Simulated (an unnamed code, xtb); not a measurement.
Stretching the S1–S2 bond in S2 (multiplicity 3 held). Energies count from the point at 1.904 Å.


U- levels take the lowest unrestricted solution at each point, which mixes spins at long bonds. Active spaces are followed from rest. Left out are points that failed, MP2 points that dive below the minimum, coupled-cluster points behind a jump of the amplitudes or a sharp parting from full CI or MRCI, small-basis points behind a change of solution, and semi-empirical points at long bonds. Levels need not reach the same state.

Frozen-core correlation.

Programs: unnamed code (Gaussian basis) for Hartree–Fock, density functionals and correlated methods; xtb for the GFN methods. Each number belongs to the level named beside it. The GFN methods have no spin term and hold the electronic entropy of 300 K.

Energies in eV.

```
R (Å)  GFN2-xTB  U-HF/cc-pV(T+d)Z  U-r2SCAN/cc-pV(T+d)Z  U-CCSD(T)/cc-pV(T+d)Z  CASSCF(12,8)/cc-pV(T+d)Z  FIC-MRCISD+Q on CASSCF(12,8)/cc-pV(T+d)Z
-----  --------  ----------------  --------------------  ---------------------  ------------------------  ----------------------------------------
1.523      4.91              4.05                  4.27                   4.47                      4.62                                      4.49
1.713      0.76              0.54                  0.71                   0.79                      0.90                                      0.80
1.904      0.00              0.00                  0.00                   0.00                      0.00                                      0.00
2.094      0.41              0.61                  0.46                   0.43                      0.28                                      0.37
2.284      1.19              1.36                  1.33                   1.32                      0.98                                      1.14
2.570      2.43              2.24                  2.76                   2.71                      2.11                                      2.37
2.856      3.43              2.53                  3.97                   3.78                      2.93                                      3.31
3.331      4.44              2.65                  4.84                   4.40                      3.35                                      3.96
3.807      4.80              2.67              left out                   4.49                      3.39                                      4.05
4.378      4.89              2.67              left out                   4.51                      3.39                                      4.07
5.140      4.91              2.67                  5.15                   4.52                      3.39                                      4.07
6.092      4.91              2.67                  5.16                   4.52                      3.39                                      4.08
7.615      4.91              2.68                  5.16                   4.53                      3.39                                      4.08
```

Doubts at one or more of the structures used: a spin-contaminated determinant (U-HF/cc-pV(T+d)Z, U-r2SCAN/cc-pV(T+d)Z, U-CCSD(T)/cc-pV(T+d)Z); T1 above 0.05 (U-CCSD(T)/cc-pV(T+d)Z); the program's own flag: large difference (U-CCSD(T)/cc-pV(T+d)Z).

The unnamed code is a first-principles code.
